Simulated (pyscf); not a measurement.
Thermochemistry of product channels of H₃C–InH–CH₃ (SMILES [CH3][InH][CH3]) + H₂S (SMILES S) on the singlet surface, in kcal/mol, from ωB97M-D3(BJ)/def2-TZVP energies (ideal gas, 1 atm, RRHO with modes under 100 cm⁻¹ raised to 100, one conformer, R ln 2 for chiral ones without a mode under 150 cm⁻¹). Structures and frequencies: ωB97X-D3(BJ)/def2-SVP in PySCF.

| products | ΔE | ΔH(298 K) | ΔG(298 K) | ΔG(1200 K) |
|---|---|---|---|---|
| CH₄ (SMILES C) + H₃C–InH–SH (SMILES [CH3][InH][SH]) | -31.4 | -29.2 | -27.8 | -22.6 |
| H₃C–In(CH₃)–SH (SMILES [CH3][In]([CH3])[SH]) + H₂ (SMILES [H][H]) | -19.7 | -19.8 | -17.7 | -13.9 |

The structure of H₃C–In(CH₃)–SH keeps one small imaginary mode (27i cm⁻¹), so it is not quite a minimum; this mode too is counted as 100 cm⁻¹. These are energies of the channels, which say nothing of barriers. Elements past Kr carry the def2 core potentials, without spin-orbit coupling.
